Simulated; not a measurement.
System: chalcopyrite AgGaSe2. Method: PBE-D3(BJ) (plane waves, PAW).

Settings: plane-wave cutoff 520 eV, 8×8×8 k mesh, Fermi–Dirac smearing 0.01 eV, no spin polarisation, scalar-relativistic PAW data made under PBE.

Computed points:

| V (Å³/atom) | E − E_lowest (meV/atom) |
|---|---|
| 23.667 | 7.56 |
| 24.160 | 1.81 |
| 24.653 | 0.00 |
| 25.146 | 1.70 |
| 25.639 | 6.54 |

Fit the third-order Birch–Murnaghan equation and give B0 and B′.

V0 = 24.651 Å³/atom, B0 = 57.0 GPa, B′ = 4.7 (fit to the energies at full precision).

Shape and atoms are relaxed at each volume.

The computed numbers hold no vibrational or temperature effects.
